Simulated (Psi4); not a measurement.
# PH3 (SMILES P) at MP3/aug-cc-pVTZ

Aim: the vertical singlet–triplet gap of PH3 at MP3/aug-cc-pVTZ, from 2 runs. 

The results are computed with Psi4 1.11.

4 further runs of the same task are left out: 1 that didn't finish, 3 set aside as unsound or not needed.

## Step 1: The molecule

The species is PH3 (4 atoms), meant as a singlet with charge 0. As SMILES, `P`. The coordinates come from a PBE0-D4/def2-TZVP relaxation.

Bond lengths: P1–H2 1.420 Å, P1–H3 1.420 Å, P1–H4 1.420 Å. Angles: H2–P1–H3 93.1°, H2–P1–H4 93.1°, H3–P1–H4 93.1°.

## Step 2: The energy at MP3/aug-cc-pVTZ

The input, calc.in:

```
memory 1.6 GB

molecule {
  P      0.65384524    -0.61699558    -0.62890085
  H      1.19222821    -0.06425069     1.94074873
  H     -1.90011962    -1.25288842    -0.10809233
  H      0.05423514     1.93413469    -1.20356657
  units au
  symmetry c1
}

set {
  basis           aug-cc-pVTZ
  reference       rhf
  puream          true
  e_convergence   1e-09
  d_convergence   1e-08
  scf_type        pk
  num_frozen_docc 5
}

energy("mp3")
```

Started as:

```sh
$ psi4 -i calc.in -o calc.out -n 1
```

calc.out:

```text
[...]
  Running in c1 symmetry.
[...]
  Nuclear repulsion =   17.542621848700300
[...]
  Multiplicity = 1
[...]
  Nalpha       = 9
  Nbeta        = 9
[...]
    Number of basis functions: 119
[...]
   @RHF iter   1:  -342.45260906523589   -3.55621e-01   1.64898e-03 DIIS/ADIIS
[...]
   @RHF iter   9:  -342.48759184715300   -8.24230e-12   3.50780e-09 DIIS
[...]
    Orbital Energies [Eh]
    ---------------------
    Doubly Occupied:
       1A    -79.946652     2A     -7.489283     3A     -5.382675
       4A     -5.382675     5A     -5.381771     6A     -0.854938
       7A     -0.519967     8A     -0.519925     9A     -0.389232
[...]
  @RHF Final Energy:  -342.48759184715300
   => Energetics <=
    Nuclear Repulsion Energy =             17.5426218487002998
    One-Electron Energy =                -508.3261874990179763
    Two-Electron Energy =                 148.2959738031647134
    Total Energy =                       -342.4875918471529417
[...]
 Multipole Moments:
 ------------------------------------------------------------------------------------
     Multipole            Electronic (a.u.)      Nuclear  (a.u.)        Total (a.u.)
 ------------------------------------------------------------------------------------
 L = 1.  Multiply by 2.5417464519 to convert [e a0] to [Debye]
 Dipole X            :          1.0620321           -1.2197313           -0.1576992
 Dipole Y            :         -1.0022132            1.1510724            0.1488592
 Dipole Z            :         -1.0217486            1.1733711            0.1516226
 Magnitude           :                                                    0.2646082
[...]
	DF-MP2 Total Energy (a.u.)         :  -342.66118361221083
[...]
	DF-MP3 Total Energy (a.u.)         :  -342.68633658831186
[...]
```

Run time: 10 s. Hardware: 1 thread of Intel Xeon Platinum 8375C at 2.90GHz (Ice Lake), shared host; peak memory 0.76 GiB.

## Step 3: The triplet at the same level

The input, job.inp:

```
memory 1600 MB

molecule {
  0 3
  P
  H 1 1.419782
  H 1 1.419768 2 93.0914
  H 1 1.419738 3 93.10704 2 -93.27822
  symmetry c1
}

set basis aug-cc-pVTZ
set reference uhf
set puream true
set e_convergence 1e-09
set d_convergence 1e-08
set scf_type pk
set num_frozen_docc 5
set maxiter 200

e_tot, wfn = energy("mp3", return_wfn=True)
print_variables()
```

Started as:

```sh
$ psi4 -n 1 job.inp job.out
```

job.out:

```text
[...]
  Running in c1 symmetry.
[...]
  Nuclear repulsion =   17.542619192579121
[...]
  Multiplicity = 3
[...]
  Nalpha       = 10
  Nbeta        = 8
[...]
    Number of basis functions: 119
[...]
   @UHF iter   1:  -342.22151280254349   -1.24525e-01   1.62054e-03 ADIIS/DIIS
[...]
   @UHF iter  17:  -342.26517019352440    1.25624e-11   2.75102e-09 DIIS
[...]
   @S^2 Observed:                2.005808846E+00
[...]
    Orbital Energies [Eh]
    ---------------------
    Alpha Occupied:
       1A    -80.115539     2A     -7.659406     3A     -5.560026
       4A     -5.547167     5A     -5.547167     6A     -1.011389
       7A     -0.635125     8A     -0.635080     9A     -0.599194
      10A     -0.126630
    Alpha Virtual:
      11A      0.026629    12A      0.026632    13A      0.030090
      14A      0.030097    15A      0.034839    16A      0.087202
      17A      0.103937    18A      0.103942    19A      0.126132
      20A      0.134756    21A      0.134757    22A      0.231870
      23A      0.231875    24A      0.244887    25A      0.264547
[...]
  @UHF Final Energy:  -342.26517019352440
   => Energetics <=
    Nuclear Repulsion Energy =             17.5426191925791208
    One-Electron Energy =                -505.6610493094541425
    Two-Electron Energy =                 145.8532599233505778
    Total Energy =                       -342.2651701935244546
  UHF NO Occupations:
  HONO-2 :    8  A 1.9978997
  HONO-1 :    9  A 1.0000000
[...]
 Multipole Moments:
 ------------------------------------------------------------------------------------
     Multipole            Electronic (a.u.)      Nuclear  (a.u.)        Total (a.u.)
 ------------------------------------------------------------------------------------
 L = 1.  Multiply by 2.5417464519 to convert [e a0] to [Debye]
 Dipole X            :         -1.5318248            1.2474339           -0.2843909
 Dipole Y            :         -1.4465316            1.1779455           -0.2685861
 Dipole Z            :         -1.3706994            1.1161838           -0.2545155
 Magnitude           :                                                    0.4666849
[...]
	DF-SCS-MP2 Total Energy (a.u.)     :  -342.42116847289651
	DF-SOS-MP2 Total Energy (a.u.)     :  -342.42398261590694
	DF-SCS(N)-MP2 Total Energy (a.u.)  :  -342.31481379459728
[...]
	DF-MP2 Total Energy (a.u.)         :  -342.41554018687583
[...]
	DF-MP3 Total Energy (a.u.)         :  -342.43878658330038
[...]
```

Run time: 18 s. Hardware: 1 thread of Intel Xeon Platinum 8375C at 2.90GHz (Ice Lake), shared host; peak memory 0.76 GiB.

## Step 4: What came out

Level: MP3/aug-cc-pVTZ, 5 core orbitals frozen.

| quantity | value |
| --- | --- |
| singlet: total energy | -342.68634 Eh |
| singlet: HOMO energy (Hartree–Fock orbitals) | -10.59 eV |
| singlet: LUMO energy (Hartree–Fock orbitals) | 0.80 eV |
| singlet: HOMO–LUMO gap (Hartree–Fock orbitals) | 11.39 eV |
| singlet: correlation energy (5 core orbitals frozen) | -198.7 mEh |
| triplet: total energy | -342.43879 Eh |
| triplet: HOMO energy (Hartree–Fock orbitals) (highest over α and β) | -3.45 eV |
| triplet: correlation energy (5 core orbitals frozen) | -173.6 mEh |
| triplet: ⟨S²⟩ of the reference determinant | 2.006 |
| vertical energy of the triplet above the singlet | 6.736 eV |

At this shape the triplet lies 6.74 eV (155 kcal/mol) above the singlet.
